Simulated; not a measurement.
# How the enthalpy of formation of GeSe (Pnma, No. 62) moves with the method

No measured value is used here.

```json
[
 {"level (code)": "LDA", "value (eV/atom)": "-0.223"},
 {"level (code)": "PBE", "value (eV/atom)": "-0.227"},
 {"level (code)": "PBEsol", "value (eV/atom)": "-0.233"},
 {"level (code)": "PBE-D3(BJ)", "value (eV/atom)": "-0.276"},
 {"level (code)": "PBE-D4", "value (eV/atom)": "-0.291"},
 {"level (code)": "HSE06", "value (eV/atom)": "-0.185"},
 {"level (code)": "PBE0", "value (eV/atom)": "-0.189"}
]
```

Values are static-lattice energies against diamond-structure Ge and trigonal Se, at the level's own equilibrium cell; HSE06 at the PBEsol cell, but with its Se reference relaxed under HSE06; PBE0 at the PBEsol cell. In the PBE-D3(BJ) and PBE-D4 runs an interatomic distance lies near a switch of the dispersion term, which can move the relaxed cell. The program's density-functional and Hartree–Fock values are scalar-relativistic unless marked +SOC, with PAW data made under PBE.

The program is a code for electronic structure.
